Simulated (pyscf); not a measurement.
:HSi–SiH₂–SiH₂–SiH₃ [singlet] -> cyclic H₆Si₄ (SMILES [SiH]1=[SiH][SiH2][SiH2]1) + hydrogen (H₂), a concerted two-bond exchange (singlet surface; H–Si, H–Si broken, Si–Si, H–H formed). Single points on ωB97X-D3(BJ)/def2-SVP structures (PySCF, gas phase). Energies in kcal/mol from the reactant's lowest minimum found.

Small-basis levels: PySCF, no dispersion term, spherical d functions. AM1 to PM7: differences of heats of formation from MOPAC, which are fitted to 298 K values and so differ in kind from electronic energies by zero-point and thermal terms. GFN2-xTB: tblite. Cost: rough CPU time at the saddle relative to B3LYP/6-31G*, from one job on a shared machine.

```
level                   barrier  reaction energy        cost
----------------------  -------  ---------------  ----------
HF/STO-3G                  95.1            +39.2        0.05
HF/3-21G                   57.3             +4.4        0.07
HF/6-31G*                  58.8            +12.5         0.1
BP86/6-31G*                   ?             +8.5           2
B3LYP/STO-3G               76.8            +24.2         0.7
B3LYP/6-31G*               43.0             +9.9           1
M06-2X/6-31G*              42.4            +13.1           3
B3LYP/6-311+G**            40.3            +10.3           3
PBE/def2-SVP               31.4            +10.6           2
B3LYP/def2-SVP                ?            +11.7           2
GFN2-xTB                   64.2            +23.7           –
AM1                        35.9            -24.8           –
ωB97M-D3(BJ)/def2-TZVP        ?            +13.5           –
```

Task: Complete the blanks.

Result: 
- BP86/6-31G*, barrier: 36.3
- B3LYP/def2-SVP, barrier: 39.9
- ωB97M-D3(BJ)/def2-TZVP, barrier: 38.1

Against the last row the barrier runs from -6.7 (PBE/def2-SVP) to +57.0 kcal/mol (HF/STO-3G). ωB97M-D3(BJ)/def2-TZVP has limits of its own. On the reactant side the descent ends in a point that may be a rotor saddle (no frequency run), 2.1 kcal/mol over the lowest minimum found and 33.3 kcal/mol under the saddle at ωB97X-D3(BJ)/def2-TZVP. What is counted as formed (Si–Si) is already present as a longer contact within the single reactant molecule where that descent ends. At ωB97X-D3(BJ)/def2-TZVP the barrier from the zero used here is 35.3 kcal/mol. :HSi–SiH₂–SiH₂–SiH₃ [singlet] is closed by a dative Si–Si, H–Si contact. :HSi–SiH₂–SiH₂–SiH₃ [singlet] lies 30.1 kcal/mol over its isomer cyclic H₈Si₄ (SMILES [SiH2]1[SiH2][SiH2][SiH2]1) (electronic energy, ωB97M-D3(BJ)/def2-TZVP). One saddle was located; it need not be the lowest between these sides.
